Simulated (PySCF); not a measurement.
# Two probes of the same atoms: core binding energy and nuclear shielding

Compound: C5H7N.
SMILES with atom numbers: `[CH2:1]=[CH:2][C:3](=[NH:4])[CH:5]=[CH2:6]`

Cartesian coordinates in Å at the PBE0-D3(BJ)/def2-SVP level; atoms count from 1:
```
atom  x, y, z in Å
C1     2.394   -0.112    0.200
C2     1.136   -0.241    0.628
C3    -0.061    0.239   -0.112
N4    -0.058    1.178   -0.979
C5    -1.332   -0.453    0.214
C6    -2.508   -0.109   -0.318
H7     3.238   -0.482    0.787
H8     2.628    0.358   -0.762
H9     0.944   -0.758    1.575
H10    0.879    1.581   -1.067
H11   -1.272   -1.283    0.927
H12   -2.559    0.722   -1.028
H13   -3.428   -0.640   -0.064
```

Binding energies: delta-SCF UKS SCAN, pcX-2 on the ionised atom, pcseg-1 elsewhere, spin-free X2C in PySCF. Shieldings: GIAO PBE0/pcSseg-1, non-relativistic, same geometry.

```json
{"atom": "C2", "isotropic shielding (ppm)": "39.0"}
{"atom": "C5", "isotropic shielding (ppm)": "42.8"}
{"atom": "C6", "isotropic shielding (ppm)": "51.4"}
```

Task: What are the C 1s binding energies of these atoms?

Result: 
```
atom           environment  C 1s (eV)  isotropic shielding (ppm)
  C6  terminal =CH2 carbon     290.26                       51.4
  C5      alkene CH carbon     290.64                       42.8
  C2      alkene CH carbon     290.95                       39.0
```

Task: Among the listed atoms, is the one with the highest binding energy also the least shielded?

Result: Yes: C2 has both (290.95 eV, 39.0 ppm).

By binding energy: C6 < C5 < C2. By shielding: C2 < C5 < C6.

The unrestricted hole states depart most from a pure doublet (⟨S²⟩ = 0.75; over 0.85 named) for C 1s of C2 (0.91), C 1s of C5 (0.87) and C 1s of C6 (0.92), which makes these values less certain. Geometry: PBE0-D3(BJ)/def2-SVP, one conformer, isolated molecule.

Of two timed runs behind this (inputs of 13 atoms), the shorter took 12 s of wall time and the longer 84 s, on one thread of Intel Xeon Platinum 8375C. Among them: PBE0/pcSseg-1 NMR shielding, 12 s. The hosts were shared with other jobs, which can slow a run.
